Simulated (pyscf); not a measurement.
A first-order saddle from PySCF, ωB97X-D3(BJ)/def2-SVP:

```xyz
9

O     -0.3753     1.0548     0.0205
As     1.3226     0.5935    -0.1218
O      1.3550    -0.9496     0.7967
H     -1.4675     0.3198     0.3299
H      1.1770    -0.0445    -1.5192
H      0.7640    -1.6107     0.4153
O     -2.0402     0.4854     1.3102
H     -1.1012     1.1307     1.1622
H     -2.8017     1.0462     1.1008
```

Surface: singlet, charge 0. Lowest wavenumbers (cm⁻¹): 1977i, 49, 77, 272, 327.

Problem. Which two sides does it connect, and which bonds change?

Solution. HO–AsH–OH + H₂O ⇌ HO–AsH–OH + H₂O, a four-centre exchange read from left to right: H–O, H–O broken and H–O, H–O formed. At ωB97M-D3(BJ)/def2-TZVP it lies +39.1 kcal/mol from the left side and +39.1 kcal/mol from the right (each side as separated species at their lowest minima found). On one side the descent ends in a complex of the two intact molecules (not fully relaxed), about 9 kcal/mol under the separated species and about 49 kcal/mol under the saddle at ωB97X-D3(BJ)/def2-TZVP. On the other side it ends in another such complex (not fully relaxed either), 7.2 kcal/mol under the separated species and 47.2 kcal/mol under the saddle at ωB97X-D3(BJ)/def2-TZVP. This is the saddle that the search found; another between the same sides may lie lower. Elements up to Kr have no core potential and no relativistic terms here.
